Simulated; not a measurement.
Isolated molecules relaxed with PBE0-D4/def2-TZVP; ΔE leaves out vibrations. CCSD(T)/CBS is the MP2 limit (def2-TZVPP, def2-QZVPP) plus CCSD(T) − MP2 in def2-TZVPP, frozen cores. This one scheme is used for every species. Functionals use def2-TZVPP. Each species was taken in one conformer, which may not be the lowest.

Reaction (formal exchange of groups at a C–Cl bond): `ClCC(Cl)Cl` + CH₄ → `CCC(Cl)Cl` + HCl

(1) Is it downhill or uphill in electronic energy at CCSD(T)/CBS, and by how much? (Best estimate.)

(2) What do these levels give: BLYP-D4, r2SCAN0-D4, CAM-B3LYP-D4, ωB97M-V, B2PLYP, r2SCANh, LC-ωPBE, HF/def2-SVP, HF/def2-TZVPP, SCS-MP2/def2-QZVPP, HF/CBS(def2), MP2/CBS(def2)? (Estimate.)

Largest T1 diagnostic among the species: 0.009.

## Answers

(1) Computed: Downhill: ΔE = -24.6 kJ/mol.

(2) The program gave: BLYP-D4 -16.4, r2SCAN0-D4 -23.9, CAM-B3LYP-D4 -23.2, ωB97M-V -23.2, B2PLYP -20.5, r2SCANh -21.6, LC-ωPBE -25.4, HF/def2-SVP -33.6, HF/def2-TZVPP -22.6, SCS-MP2/def2-QZVPP -22.8, HF/CBS(def2) -22.8, MP2/CBS(def2) -23.1 kJ/mol.

At CCSD(T), def2-SVP lies −11.7 kJ/mol from the extrapolated value and def2-TZVPP −2.3 kJ/mol. Leaving LDA and LC-ωPBE aside and taking each functional with its dispersion term where it has one, the values, not all of them listed here, spread over 9.0 kJ/mol, from PBE-QIDH to BLYP-D4. LDA lies −8.8 kJ/mol from PBE without D4.

Wall times of runs on species here (2 to 11 atoms): BLYP-D4/def2-TZVPP single point (4 runs), 0.2 to 2.9 s each; PBE0-D4/def2-TZVP vibrational analysis (4 runs), 1.5 s to 2.7 min each. They ran on 2 to 4 threads of Arm Neoverse V1 (where recorded). Some hosts were shared with other jobs. The program was a development build.
